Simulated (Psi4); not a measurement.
Here is a job for Psi4.
```
memory 2 GB

molecule {
-1 1
C    -0.01988719   -0.09948217   -1.26656962
Si    0.00791311    0.00755088    0.53010163
H    -0.91126202    0.34846772   -1.73680870
H     0.86775006    0.32705096   -1.76305989
H     0.03655798    1.22911263    1.47473221
H    -1.18943448   -0.69231292    1.11923128
H     1.20492807   -0.72113763    1.08389994
}

set {
  basis 6-31g
}

energy('mp2')
print_variables()
```

### Question
What does this run give for the total energy, number of basis functions, nuclear repulsion energy, MP2 correlation energy?

### Answer

| Property | Value |
|---|---|
| total energy | -329.6940 Eh |
| number of basis functions | 32 |
| nuclear repulsion energy | 56.3724 Eh |
| MP2 correlation energy | -0.1610 Eh |

A gas-phase anion may not be bound at this level; its values then depend on the basis.
